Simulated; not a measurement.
Input file for the program: U-wB97X-V/cc-pVTZ on CF4 (SMILES FC(F)(F)F), a point of a bond scan (R = 1.591 Å).

Input:
```yaml
crystal:
  periodic: [false, false, false]
  atoms:
    - {symbol: F, position_ang: [-0.06105570, -1.24279666, -0.99184822]}
    - {symbol: C, position_ang: [0.00000000, 0.00000000, -0.00000000]}
    - {symbol: F, position_ang: [-0.13658898, 1.12376048, -0.69055263]}
    - {symbol: F, position_ang: [-0.97996452, -0.09483379, 0.88827541]}
    - {symbol: F, position_ang: [1.16743325, 0.00673719, 0.62881741]}
basis:
  gaussian:
    orbitals: cc-pVTZ
hamiltonian:
  xc: {name: wB97X-V}
magnetization: {spin_polarized: true, initial_magnetization: 0}
```

**Question.** What total energy does the run end on?

**Answer.** -437.4857 hartree.

**Question.** How many basis functions does it have, and what does it roughly cost on one machine?

**Answer.** 150 functions; about 12 core-seconds (a rough figure).
